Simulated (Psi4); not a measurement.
# UB3LYP/6-31G(d) (Cartesian functions) run of C2H3O2 (SMILES CC([O])=O)

What is the energy change on altering one bond length of C2H3O2 at UB3LYP/6-31G* (Cartesian functions)? 

Program for the calculation: Psi4 1.11.

4 further runs of the same task are left out: 4 that didn't finish.

## 1. The system as given

C2H3O2: 7 atoms, total charge 0, spin state doublet. As SMILES, `CC([O])=O`. The shape is that of a PBE0-D4/def2-TZVP optimisation.

Bond lengths: C1–C2 1.483 Å, C2–O3 1.251 Å, C2–O4 1.249 Å, C1–H5 1.090 Å, C1–H6 1.092 Å, C1–H7 1.092 Å. Angles: C1–C2–O3 124.3°, C1–C2–O4 124.7°, O3–C2–O4 111.0°, C2–C1–H5 110.3°, C2–C1–H6 109.3°, C2–C1–H7 109.2°, H5–C1–H6 110.1°, H5–C1–H7 109.9°, H6–C1–H7 108.0°.

## 2. A single-point energy at UB3LYP/6-31G(d) (Cartesian functions)

The input, c2h3o2.xyz:

```xyz
7
C2H3O2
C     -0.205800     0.612400    -0.181600
C      0.251400    -0.748200     0.190400
O      1.053300    -0.992800     1.119400
O     -0.108400    -1.799900    -0.380000
H     -0.923800     0.559300    -0.999400
H     -0.661900     1.090200     0.687400
H      0.656400     1.210900    -0.481900
```

The input, run.py:

```python
import psi4

psi4.set_memory(1600000000)
psi4.set_num_threads(1)
psi4.set_output_file('run.log', False)

with open('c2h3o2.xyz') as f:
    atoms = ''.join(f.readlines()[2:])
m = psi4.geometry('0 2\n' + atoms + 'symmetry c1\nno_reorient\nno_com')

psi4.set_options({
    'basis': '6-31G*',
    'reference': 'uks',
    'puream': False,
    'e_convergence': 1e-09,
    'd_convergence': 1e-08,
    'scf_type': 'pk',
    'dft_radial_points': 99,
    'dft_spherical_points': 590,
    'maxiter': 200,
})

e, wfn = psi4.energy("b3lyp", return_wfn=True)
psi4.oeprop(wfn, "WIBERG_LOWDIN_INDICES", "MULLIKEN_CHARGES", "DIPOLE")
print(f'total energy {e:.8f} hartree = {e * 27.211386:.5f} eV')
for k, v in sorted(psi4.core.scalar_variables().items()):
    print(f'{k:45s} {v:18.10f}')
```

Command:

```
$ python run.py
```

run.log:

```text
[...]
  Running in c1 symmetry.
[...]
  Nuclear repulsion =  113.751886211324248
[...]
  Multiplicity = 2
[...]
  Nalpha       = 16
  Nbeta        = 15
[...]
    Number of basis functions: 66
[...]
   @UKS iter   1:  -228.23542129731433   -3.49215e-01   9.56246e-03 ADIIS/DIIS
[...]
   @UKS iter  15:  -228.41077953626561   -2.55795e-13   8.16051e-09 DIIS
[...]
   @S^2 Observed:                7.555677747E-01
[...]
    Orbital Energies [Eh]
    ---------------------
    Alpha Occupied:
       1A    -19.206996     2A    -19.205941     3A    -10.338967
       4A    -10.219797     5A     -1.142628     6A     -1.021625
       7A     -0.779571     8A     -0.564192     9A     -0.517587
      10A     -0.495007    11A     -0.494636    12A     -0.431728
      13A     -0.417921    14A     -0.354651    15A     -0.334017
      16A     -0.328788
    Alpha Virtual:
      17A     -0.007158    18A      0.094295    19A      0.129718
      20A      0.155504    21A      0.207498    22A      0.298952
      23A      0.309381    24A      0.504193    25A      0.559796
[...]
  @UKS Final Energy:  -228.41077953626561
   => Energetics <=
    Nuclear Repulsion Energy =            113.7518862113242477
    One-Electron Energy =                -536.2965297729219856
    Two-Electron Energy =                 217.6571186907751496
    DFT Exchange-Correlation Energy =     -23.5232546654430088
    Empirical Dispersion Energy =           0.0000000000000000
    VV10 Nonlocal Energy =                  0.0000000000000000
    Total Energy =                       -228.4107795362656077
[...]
 Multipole Moments:
 ------------------------------------------------------------------------------------
     Multipole            Electronic (a.u.)      Nuclear  (a.u.)        Total (a.u.)
 ------------------------------------------------------------------------------------
 L = 1.  Multiply by 2.5417464519 to convert [e a0] to [Debye]
 Dipole X            :        -13.4141512           13.0457243           -0.3684269
 Dipole Y            :         39.4961367          -38.3538814            1.1422553
 Dipole Z            :        -10.0743773            9.7776319           -0.2967454
 Magnitude           :                                                    1.2363427
[...]
  Mulliken Charges: (a.u.)
   Center  Symbol    Alpha    Beta     Spin     Total
       1     C     3.27440  3.27476 -0.00036 -0.54916
       2     C     2.65833  2.72615 -0.06782  0.61552
       3     O     4.43321  3.89652  0.53669 -0.32973
       4     O     4.43059  3.90195  0.52864 -0.33253
       5     H     0.40571  0.40292  0.00279  0.19137
       6     H     0.39918  0.39900  0.00018  0.20181
       7     H     0.39858  0.39870 -0.00012  0.20272
   Total alpha = 16.00000, Total beta = 15.00000, Total charge =  0.00000
  Wiberg Bond Indices using Orthogonal Lowdin Orbitals:
[...]
```

On the terminal:

```text
total energy -228.41077954 hartree = -6215.37389 eV
CURRENT ENERGY                                   -228.4107795363
CURRENT REFERENCE ENERGY                         -228.4107795363
DD SOLVATION ENERGY                                 0.0000000000
DFT FUNCTIONAL TOTAL ENERGY                      -228.4107795363
DFT TOTAL ENERGY                                 -228.4107795363
DFT VV10 ENERGY                                     0.0000000000
DFT XC ENERGY                                     -23.5232546654
GRID ELECTRONS ALPHA                               16.0000000922
GRID ELECTRONS BETA                                15.0000001249
GRID ELECTRONS TOTAL                               31.0000002171
NUCLEAR REPULSION ENERGY                          113.7518862113
ONE-ELECTRON ENERGY                              -536.2965297729
PCM POLARIZATION ENERGY                             0.0000000000
PE ENERGY                                           0.0000000000
SCF ITERATION ENERGY                             -228.4107795363
SCF ITERATIONS                                     15.0000000000
SCF TOTAL ENERGY                                 -228.4107795363
TWO-ELECTRON ENERGY                               217.6571186908
XC GRID RADIAL POINTS                              99.0000000000
XC GRID SPHERICAL POINTS                          590.0000000000
XC GRID TOTAL POINTS                           384815.0000000000
```

It took 24 s on 1 thread of Intel Xeon Platinum 8223CL at 3.00GHz (Skylake/Cascade Lake), shared host; peak memory 0.94 GiB.

## 3. The distorted shape: energy and gradient at UB3LYP/6-31G(d) (Cartesian functions)

The input, job.in:

```
memory 1600 MB

molecule system {
  0 2
  C     -0.847348     0.808088    -0.924832
  C     -0.390148    -0.552512    -0.552832
  O      1.053300    -0.992800     1.119400
  O     -0.749948    -1.604212    -1.123232
  H     -1.565348     0.754988    -1.742632
  H     -1.303448     1.285888    -0.055832
  H      0.014852     1.406588    -1.225132
  symmetry c1
  no_reorient
  no_com
}

set reference uks
set puream false
set e_convergence 1e-09
set d_convergence 1e-08
set scf_type pk
set dft_radial_points 99
set dft_spherical_points 590
set maxiter 200

e_tot, wfn = gradient('b3lyp/6-31G*', return_wfn=True)
oeprop(wfn, 'MULLIKEN_CHARGES', 'WIBERG_LOWDIN_INDICES', 'MAYER_INDICES', title='B3LYP')
```

Command:

```
$ psi4 -i job.in -o job.out -n 1
```

job.out, cut to the lines that bear on the results:

```text
[...]
  Running in c1 symmetry.
[...]
  Nuclear repulsion =   96.002649405032358
[...]
  Multiplicity = 2
[...]
  Nalpha       = 16
  Nbeta        = 15
[...]
    Number of basis functions: 66
[...]
   @UKS iter   1:  -228.03295050448614   -8.26240e-01   1.08854e-02 ADIIS/DIIS
[...]
   @UKS iter  26:  -228.27490167158683   -4.20641e-11   5.52025e-09 DIIS
[...]
   @S^2 Observed:                1.071832359E+00
[...]
  @UKS Final Energy:  -228.27490167158683
   => Energetics <=
    Nuclear Repulsion Energy =             96.0026494050323578
    One-Electron Energy =                -501.1750399704058054
    Two-Electron Energy =                 200.2386356769730469
    DFT Exchange-Correlation Energy =     -23.3411467831864279
    Empirical Dispersion Energy =           0.0000000000000000
    VV10 Nonlocal Energy =                  0.0000000000000000
    Total Energy =                       -228.2749016715868322
[...]
 Multipole Moments:
 ------------------------------------------------------------------------------------
     Multipole            Electronic (a.u.)      Nuclear  (a.u.)        Total (a.u.)
 ------------------------------------------------------------------------------------
 L = 1.  Multiply by 2.5417464519 to convert [e a0] to [Debye]
 Dipole X            :         14.1183768          -14.8383261           -0.7199493
 Dipole Y            :         31.1731154          -29.8485567            1.3245587
 Dipole Z            :         21.8309105          -22.5259814           -0.6950709
 Magnitude           :                                                    1.6600922
[...]
  -Total Gradient:
     Atom            X                  Y                   Z
    ------   -----------------  -----------------  -----------------
       1       -0.008127036738    -0.011404771407    -0.011718954275
       2        0.020330614126     0.117738512518     0.040112636168
       3        0.028326923786    -0.014168262147     0.032107217274
       4       -0.039131274187    -0.090745319410    -0.058974886883
       5        0.000884958901     0.003734776705     0.001358404584
       6       -0.000323933727    -0.002584612740    -0.002018398096
       7       -0.001961315339    -0.002569060305    -0.000867186891
[...]
  Mulliken Charges: (a.u.)
   Center  Symbol    Alpha    Beta     Spin     Total
       1     C     3.24851  3.28755 -0.03904 -0.53605
       2     C     2.62151  2.93587 -0.31436  0.44263
[...]
```

Run time: 39 s. Hardware: 1 thread of Intel Xeon Platinum 8223CL at 3.00GHz (Skylake/Cascade Lake), shared host; peak memory 0.89 GiB.

## 4. Results

At UB3LYP/6-31G* (Cartesian functions):

```
                                                         quantity          value
                                        first shape: total energy  -228.41078 Eh
                                       first shape: dipole moment         3.14 D
                  first shape: HOMO energy (highest over α and β)       -8.10 eV
                   first shape: LUMO energy (lowest over α and β)       -4.74 eV
                                                first shape: ⟨S²⟩          0.756
                                    distorted shape: total energy  -228.27490 Eh
                                   distorted shape: dipole moment         4.22 D
              distorted shape: HOMO energy (highest over α and β)       -6.78 eV
               distorted shape: LUMO energy (lowest over α and β)       -2.75 eV
                                            distorted shape: ⟨S²⟩          1.072
                        distorted shape: largest force on an atom     6.481 eV/Å
energy change with the C2–O3 bond stretched from 1.251 to 2.252 Å       3.697 eV
```

In words: With the C2–O3 bond stretched from 1.251 to 2.252 Å the energy rises by 3.70 eV (85 kcal/mol). The first shape isn't relaxed at this level, so the change isn't measured from a minimum. Mulliken charges (first shape) run from -0.55 on C1 to +0.62 on C2. ⟨S²⟩ (distorted shape) is 1.07 where a pure doublet has 0.75: the reference is spin-contaminated.
